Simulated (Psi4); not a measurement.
**C3HF3 (3,3,3-trifluoroprop-1-yne): HF/cc-pVDZ**

Aim: the vertical ionisation energy of C3HF3 (3,3,3-trifluoroprop-1-yne) at HF/cc-pVDZ, from 2 runs. 

Program for the calculation: Psi4 1.11.

2 further runs of the same task are left out: 2 set aside as unsound or not needed. Runs told in other sessions of the task aren't counted.

## (1) The system as given

The species is C3HF3 (7 atoms), meant as a singlet with charge 0. SMILES: `C#CC(F)(F)F`. Geometry: relaxed at PBE0-D4/def2-TZVP.

Bond lengths: C1–C2 1.195 Å, C2–C3 1.461 Å, C3–F4 1.335 Å, C3–F5 1.335 Å, C3–F6 1.335 Å, C1–H7 1.066 Å. Angles: C1–C2–C3 180.0°, C2–C3–F4 111.2°, C2–C3–F5 111.2°, C2–C3–F6 111.2°, F4–C3–F5 107.7°, F4–C3–F6 107.7°, F5–C3–F6 107.7°, C2–C1–H7 180.0°.

## (2) Energy and forces at HF/cc-pVDZ

c3hf3.json reads:

```json
{
 "schema_name": "qcschema_input",
 "schema_version": 1,
 "molecule": {
  "schema_name": "qcschema_molecule",
  "schema_version": 2,
  "symbols": ["C", "C", "C", "F", "F", "F", "H"],
  "geometry": [2.34348716, -2.31361059, 0.10746872, 0.73672863, -0.72728, 0.03369382, -1.22732043, 1.21167349, -0.05629494, -3.45785866, 0.22174046, -0.69609952, -0.66833944, 2.99863631, -1.74712739, -1.50229447, 2.33628731, 2.1851848, 3.77561611, -3.72744699, 0.1731745],
  "molecular_charge": 0,
  "molecular_multiplicity": 1,
  "fix_symmetry": "c1",
  "fix_com": true,
  "fix_orientation": true
 },
 "driver": "gradient",
 "model": {
  "method": "hf",
  "basis": "cc-pVDZ"
 },
 "keywords": {
  "reference": "rhf",
  "puream": true,
  "e_convergence": 1e-09,
  "d_convergence": 1e-08,
  "scf_type": "pk",
  "scf_properties": ["MAYER_INDICES", "DIPOLE", "QUADRUPOLE"]
 }
}
```

Command:

```
$ psi4 --qcschema c3hf3.json -n 1 --memory 2200MB
```

stdout:

```text
[...]
  Running in c1 symmetry.
[...]
  Nuclear repulsion =  231.021486260133770
[...]
  Multiplicity = 1
[...]
  Nalpha       = 23
  Nbeta        = 23
[...]
    Number of basis functions: 89
[...]
   @RHF iter   1:  -412.33146409981805   -8.31979e-01   6.05591e-03 DIIS/ADIIS
[...]
   @RHF iter  11:  -412.45419774929593   -5.22959e-12   4.74222e-09 DIIS
[...]
    Orbital Energies [Eh]
    ---------------------
    Doubly Occupied:
       1A    -26.351472     2A    -26.351471     3A    -26.351446
       4A    -11.541944     5A    -11.291480     6A    -11.278458
       7A     -1.748702     8A     -1.648931     9A     -1.648930
      10A     -1.100747    11A     -0.997123    12A     -0.875594
      13A     -0.835742    14A     -0.835742    15A     -0.751069
      16A     -0.717071    17A     -0.717070    18A     -0.668170
      19A     -0.668169    20A     -0.651990    21A     -0.634129
      22A     -0.448015    23A     -0.448014
[...]
  @RHF Final Energy:  -412.45419774929593
   => Energetics <=
    Nuclear Repulsion Energy =            231.0214862601337700
    One-Electron Energy =               -1029.8284065564557750
    Two-Electron Energy =                 386.3527225470260760
    Total Energy =                       -412.4541977492959290
[...]
 Multipole Moments:
 ------------------------------------------------------------------------------------
     Multipole            Electronic (a.u.)      Nuclear  (a.u.)        Total (a.u.)
 ------------------------------------------------------------------------------------
 L = 1.  Multiply by 2.5417464519 to convert [e a0] to [Debye]
 Dipole X            :         36.5042979          -35.7634449            0.7408530
 Dipole Y            :        -36.0386204           35.3072271           -0.7313933
 Dipole Z            :          1.6739735           -1.6399989            0.0339746
 Magnitude           :                                                    1.0416110
 L = 2.  Multiply by 1.3450342976 to convert [e a0^2] to [Debye ang]
 Quadrupole XX       :       -213.7504204          191.4445516          -22.3058688
 Quadrupole XY       :        112.6817251         -115.2682372           -2.5865121
[...]
  -Total Gradient:
     Atom            X                  Y                   Z
    ------   -----------------  -----------------  -----------------
       1        0.013308796206    -0.013143010053     0.000613555932
       2       -0.016325441765     0.016119863378    -0.000750781292
       3        0.015315264396    -0.015118893131     0.000702687944
       4       -0.017108742076    -0.009094625455    -0.005161165800
       5        0.005598327387     0.013511813921    -0.013716391472
       6       -0.001187427708     0.008117692387     0.018294117979
       7        0.000399223559    -0.000392841048     0.000017976708
[...]
```

The result, in JSON:

```text
{
 "driver": "gradient",
 "model": {
  "method": "hf",
  "basis": "cc-pVDZ"
 },
 "success": true,
 "return_result": [0.013308796205596662, -0.013143010052647619, 0.0006135559324584421, -0.016325441764978244, 0.016119863378453725, -0.0007507812920664395, 0.015315264395907718, -0.015118893130547359, 0.000702687943980468, -0.017108742076010652, -0.009094625454830946, -0.005161165800322415, 0.005598327386952068, 0.01351181392105466, -0.01371639147157655, -0.0011874277081686258, 0.008117692387023312, 0.018294117978767677, 0.0003992235585701942, -0.00039284104820536125, 1.797670827764948e-05],
 "properties": {
  "calcinfo_nbasis": 89,
  "calcinfo_nmo": 89,
  "calcinfo_nalpha": 23,
  "calcinfo_nbeta": 23,
  "calcinfo_natom": 7,
  "nuclear_repulsion_energy": 231.02148626013377,
  "return_energy": -412.45419774929593,
  "return_gradient": [0.013308796205596662, -0.013143010052647619, 0.0006135559324584421, -0.016325441764978244, 0.016119863378453725, -0.0007507812920664395, 0.015315264395907718, -0.015118893130547359, 0.000702687943980468, -0.017108742076010652, -0.009094625454830946, -0.005161165800322415, 0.005598327386952068, 0.01351181392105466, -0.01371639147157655, -0.0011874277081686258, 0.008117692387023312, 0.018294117978767677, 0.0003992235585701942, -0.00039284104820536125, 1.797670827764948e-05],
  "scf_one_electron_energy": -1029.8284065564558,
  "scf_two_electron_energy": 386.3527225470261,
  "scf_dipole_moment": [0.7408530022734823, -0.7313932655732245, 0.033974574575015515],
  "scf_total_energy": -412.45419774929593,
  "scf_total_gradient": [0.013308796205596662, -0.013143010052647619, 0.0006135559324584421, -0.016325441764978244, 0.016119863378453725, -0.0007507812920664395, 0.015315264395907718, -0.015118893130547359, 0.000702687943980468, -0.017108742076010652, -0.009094625454830946, -0.005161165800322415, 0.005598327386952068, 0.01351181392105466, -0.01371639147157655, -0.0011874277081686258, 0.008117692387023312, 0.018294117978767677, 0.0003992235585701942, -0.00039284104820536125, 1.797670827764948e-05],
  "scf_iterations": 11
 }
}
```

Run time: 6.6 s. Hardware: 1 thread of AMD EPYC 9R45 (Zen 5), shared host; peak memory 0.34 GiB.

## (3) The doublet cation

c3hf3.xyz reads:

```xyz
7
C3HF3
C      1.240120    -1.224310     0.056870
C      0.389860    -0.384860     0.017830
C     -0.649470     0.641190    -0.029790
F     -1.829820     0.117340    -0.368360
F     -0.353670     1.586810    -0.924540
F     -0.794980     1.236310     1.156350
H      1.997970    -1.972480     0.091640
```

c3hf3_ase.py reads:

```python
import numpy as np
from ase.calculators.psi4 import Psi4
from ase.io import read

a = read('c3hf3.xyz')
calc = Psi4(atoms=a, method='hf', basis='cc-pVDZ', memory='2200MB', num_threads=1, charge=1, multiplicity=2, label='calc', reference='uhf')
calc.psi4.set_options({'puream': True, 'e_convergence': 1e-09, 'd_convergence': 1e-08, 'scf_type': 'pk', 'maxiter': 100})
a.calc = calc

forces = a.get_forces()
print(f'energy: {a.get_potential_energy():.6f} eV')
print('forces / eV A^-1')
print(np.round(forces, 5))
```

Command:

```
$ python c3hf3_ase.py
```

calc.dat:

```text
[...]
  Running in c1 symmetry.
[...]
  Nuclear repulsion =  231.021486174478355
[...]
  Multiplicity = 2
[...]
  Nalpha       = 23
  Nbeta        = 22
[...]
    Number of basis functions: 89
[...]
   @UHF iter   1:  -411.91351319571856   -4.14029e-01   6.28585e-03 DIIS/ADIIS
[...]
   @UHF iter  19:  -412.05845064364803   -3.86535e-12   5.96805e-09 DIIS
[...]
   @S^2 Observed:                7.542268385E-01
[...]
    Orbital Energies [Eh]
    ---------------------
    Alpha Occupied:
       1A    -26.564511     2A    -26.561435     3A    -26.557941
       4A    -11.773967     5A    -11.667880     6A    -11.660527
       7A     -1.957324     8A     -1.856853     9A     -1.853214
      10A     -1.481838    11A     -1.270921    12A     -1.110298
      13A     -1.067254    14A     -1.044468    15A     -1.041647
      16A     -0.923679    17A     -0.920193    18A     -0.874529
      19A     -0.871369    20A     -0.870005    21A     -0.853423
      22A     -0.841039    23A     -0.797215
    Alpha Virtual:
      24A     -0.179486    25A     -0.149328    26A     -0.039182
[...]
  @UHF Final Energy:  -412.05845064364803
   => Energetics <=
    Nuclear Repulsion Energy =            231.0214861744783548
    One-Electron Energy =               -1018.3473539458705091
    Two-Electron Energy =                 375.2674171277441246
    Total Energy =                       -412.0584506436480297
  UHF NO Occupations:
  HONO-2 :   21  A 1.9992249
  HONO-1 :   22  A 1.9989561
  HONO-0 :   23  A 1.0000000
  LUNO+0 :   24  A 0.0010439
  LUNO+1 :   25  A 0.0007751
[...]
 Multipole Moments:
 ------------------------------------------------------------------------------------
     Multipole            Electronic (a.u.)      Nuclear  (a.u.)        Total (a.u.)
 ------------------------------------------------------------------------------------
 L = 1.  Multiply by 2.5417464519 to convert [e a0] to [Debye]
 Dipole X            :         -1.0149442            3.8209523            2.8060080
 Dipole Y            :          0.9988861           -3.7721937           -2.7733076
 Dipole Z            :         -0.0389869            0.1752039            0.1362170
 Magnitude           :                                                    3.9475906
[...]
  -Total Gradient:
     Atom            X                  Y                   Z
    ------   -----------------  -----------------  -----------------
       1       -0.054208658244     0.053653493471    -0.002838367318
       2        0.042433078968    -0.040871352594    -0.000436269920
       3        0.082472806086    -0.082456717994     0.006319557305
       4       -0.042212260554    -0.001641058737    -0.008320785105
       5       -0.002297422014     0.034840358871    -0.023446084994
       6       -0.017535701370     0.027930246711     0.029105003669
       7       -0.008651842873     0.008545030273    -0.000383053637
[...]
```

The script printed:

```text
energy: -11212.681565 eV
forces / eV A^-1
[[ 2.78752 -2.75897  0.14595]
 [-2.182    2.10169  0.02243]
 [-4.24092  4.24009 -0.32496]
 [ 2.17064  0.08439  0.42787]
 [ 0.11814 -1.79156  1.20565]
 [ 0.90172 -1.43623 -1.49664]
 [ 0.4449  -0.4394   0.0197 ]]
```

It took 7.2 s on 1 thread of AMD EPYC 9R45 (Zen 5), shared host; peak memory 0.35 GiB.

## (4) Summary of results

Level: HF/cc-pVDZ.

| quantity | value |
| --- | --- |
| singlet C3HF3: total energy | -412.45420 Eh |
| singlet C3HF3: dipole moment | 2.65 D |
| singlet C3HF3: HOMO energy | -12.19 eV |
| singlet C3HF3: LUMO energy | 4.18 eV |
| singlet C3HF3: HOMO–LUMO gap | 16.37 eV |
| singlet C3HF3: largest force on an atom | 1.180 eV/Å |
| doublet cation: total energy | -412.05845 Eh |
| doublet cation: HOMO energy (highest over α and β) | -21.16 eV |
| doublet cation: LUMO energy (lowest over α and β) | -9.46 eV |
| doublet cation: ⟨S²⟩ | 0.754 |
| doublet cation: largest force on an atom | 6.006 eV/Å |
| vertical ionisation energy (to the doublet cation) | 10.769 eV |

What this shows: The vertical ionisation energy comes to 10.77 eV (1039 kJ/mol). The largest force (singlet C3HF3) is 1.18 eV/Å: the shape isn't a stationary point for this species at this level. −ε(HOMO) before ionisation, 12.19 eV, is 1.42 eV above this ionisation energy.
